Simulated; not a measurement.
Results of PBE-D4 (plane waves, PAW) for tetradymite Sb2Te3.

Run with plane-wave cutoff 520 eV, 10×10×10 k mesh, Fermi–Dirac smearing 0.01 eV, scalar-relativistic PAW data made under PBE.

Starting structure:

```
Sb2Te3
1.0
    2.13000     1.22976    10.15333
   -2.13000     1.22976    10.15333
    0.00000    -2.45951    10.15333
Sb Te
2 3
Direct
  0.60100   0.60100   0.60100
  0.39900   0.39900   0.39900
  0.00000   0.00000   0.00000
  0.78700   0.78700   0.78700
  0.21300   0.21300   0.21300
```

Task: Into what structure does the relaxation of cell and atoms lead at this level, with the symmetry of the start kept?

Result: The volume decreases by 1.5 %; final space group R-3m.
```
Sb2Te3
1.0
    2.13681     1.23369     9.94110
   -2.13681     1.23369     9.94110
    0.00000    -2.46738     9.94110
Sb Te
2 3
Direct
  0.60097   0.60097   0.60097
  0.39903   0.39903   0.39903
  0.00000   0.00000   0.00000
  0.78983   0.78983   0.78983
  0.21017   0.21017   0.21017
```
